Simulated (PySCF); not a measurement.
Gas-phase reaction: 3 NH2 + 2 C2H4 → 2 (CH3)2NH + N

Energies from PySCF, thermal terms from the rigid-rotor harmonic-oscillator model, ideal gas at 1 bar. † marks an energy on the PBE0/def2-TZVP geometry and frequencies; other levels use their own. MP2 and CCSD(T) freeze the core. Open shells (unrestricted): NH2 (multiplicity 2), N (multiplicity 4); the rest are closed-shell singlets. MP2 isn't extrapolated to the basis-set limit. CCSD(T) isn't extrapolated to the basis-set limit.

CCSD(T)/def2-TZVPP† gives ΔH°(298 K) = -233 kJ.

### Question
What do CCSD(T)/def2-SVP†, MP2/def2-TZVPP†, PBE/def2-SVP give?

### Answer
CCSD(T)/def2-SVP†: -283 kJ; MP2/def2-TZVPP†: -274 kJ; PBE/def2-SVP: -268 kJ. For scale, ΔH°(298 K) is -233 kJ at this level, -237 kJ at ωB97M-V/def2-TZVP†, and runs from -347 to -135 kJ over the 20 levels computed.
